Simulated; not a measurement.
Reaction (atomization): `C=C/C=C/C` → 5 C• + 8 H•

Gas-phase electronic energies from the program, PBE0-D4/def2-TZVP geometries. CBS: MP2 limit from def2 TZ/QZ plus the TZ coupled-cluster correction, frozen cores. This one scheme is used for every species, atoms too. Functionals use def2-TZVPP. No spin–orbit coupling; open shells (•) take unrestricted orbitals. Spin–orbit coupling would lower the free atoms: a little for C. One conformer a species, not always the lowest.

| level | ΔE (kJ/mol) |
| --- | --- |
| B2PLYP | 5440.9 |
| r2SCANh | 5467.7 |
| HF/def2-SVP | 4203.6 |
| CCSD/CBS(def2) | 5392.3 |

Task: What does CCSD(T)/CBS give? (Best estimate.)

Result: The calculation gave: +5469.4 kJ/mol. The listed levels differ from it by -28.5, -1.7, -1265.8, -77.1 kJ/mol.

Largest T1 diagnostic among the species: 0.011.

In def2-TZVPP, CCSD(T) changes the Hartree–Fock value by +1219.6 kJ/mol (the triples alone add +77.0 kJ/mol) and MP2 changes it by +1291.4 kJ/mol; breaking electron pairs costs correlation energy, which Hartree–Fock lacks. At CCSD(T), def2-SVP lies −189.4 kJ/mol from the extrapolated value and def2-TZVPP −116.0 kJ/mol: correlation converges slowly with the basis, and small sets miss more of it in the bonded molecule than in its fragments. From BLYP to BHLYP (50 % exact exchange), in def2-TZVPP and without D4, ΔE moves by −105.9 kJ/mol: exact exchange takes away binding that semilocal exchange gives to molecules.

For atomizations the MP2-based limit and the directly extrapolated one differ by several kJ/mol either way, and by 10 to 25 for some Ge, Se and Sn compounds, so smaller differences from it don't rank the levels.

Wall times of runs on species here (13 atoms): PBE0-D4/def2-TZVPP single point, 2.4 s; CCSD(T)/def2-SVP single point, 5.5 s; PBE0-D4/def2-TZVP relaxation, 23 s; PBE0-D4/def2-TZVP vibrational analysis, 2.5 min; CCSD(T)/def2-TZVPP single point, 2.5 min. They ran on 4 threads of Arm Neoverse V1 (where recorded). Some hosts were shared with other jobs. The program was a development build.
